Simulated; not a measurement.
One change: `CCC(C)S` becomes `CC(F)S`.

PBE0-D4/def2-TZVP geometries, multiplicity 1. Each molecule was computed in one conformer, which needn't be the lowest.

```json
{"property": "HOMO–LUMO gap (ωB97M-V/def2-TZVPP) / eV", "`CCC(C)S`": "11.26"}
{"property": "HOMO energy (PBE/def2-TZVPP) / eV", "`CCC(C)S`": "-5.49"}
{"property": "HOMO–LUMO gap (PBE0/def2-TZVPP) / eV", "`CCC(C)S`": "7.33"}
{"property": "HOMO–LUMO gap (B3LYP/def2-TZVPP) / eV", "`CCC(C)S`": "6.81"}
{"property": "HOMO–LUMO gap (PBE/def2-TZVPP) / eV", "`CCC(C)S`": "5.17"}
{"property": "size of the dipole moment (B3LYP/def2-TZVPP) / D", "`CCC(C)S`": "1.66"}
```

Task: Give the same properties after the change, and the shifts. (Estimate.)

Result: Computed: 
```json
{"property": "HOMO–LUMO gap (ωB97M-V/def2-TZVPP) / eV", "`CC(F)S`": "11.85", "shift": "0.59"}
{"property": "HOMO energy (PBE/def2-TZVPP) / eV", "`CC(F)S`": "-6.11", "shift": "-0.62"}
{"property": "HOMO–LUMO gap (PBE0/def2-TZVPP) / eV", "`CC(F)S`": "7.74", "shift": "0.41"}
{"property": "HOMO–LUMO gap (B3LYP/def2-TZVPP) / eV", "`CC(F)S`": "7.20", "shift": "0.39"}
{"property": "HOMO–LUMO gap (PBE/def2-TZVPP) / eV", "`CC(F)S`": "5.49", "shift": "0.32"}
{"property": "size of the dipole moment (B3LYP/def2-TZVPP) / D", "`CC(F)S`": "1.92", "shift": "0.26"}
```

With PBE0 the HOMO falls by 0.67 eV and the LUMO falls by 0.26 eV, so the gap widens by about 0.41 eV. PBE moves the HOMO by -0.62 eV and ωB97M-V by -0.67 eV. The zero-point energy changes by -168.5 kJ/mol with -18 modes. Dipoles are sizes alone; their direction can turn.

B3LYP here is the variant with VWN-RPA as its local correlation; programs differ in this.

Positive LUMOs are unbound, so they and the gaps depend on the basis.

Wall times of runs on species here (9 to 15 atoms): PBE0-D4/def2-TZVPP single point (2 runs), 3.7 to 7 s each; B97M-V/def2-TZVPP single point (2 runs), 9.5 to 17 s each; wB97M-V/def2-TZVPP single point (2 runs), 13 to 20 s each; PBE0-D4/def2-TZVP relaxation (2 runs), 29 to 48 s each; PBE0-D4/def2-TZVP vibrational analysis (2 runs), 4.3 min each. They ran on 2 to 4 threads of Intel Xeon or Intel Xeon at 2.5 GHz. The hosts were shared, and the program was a development build.
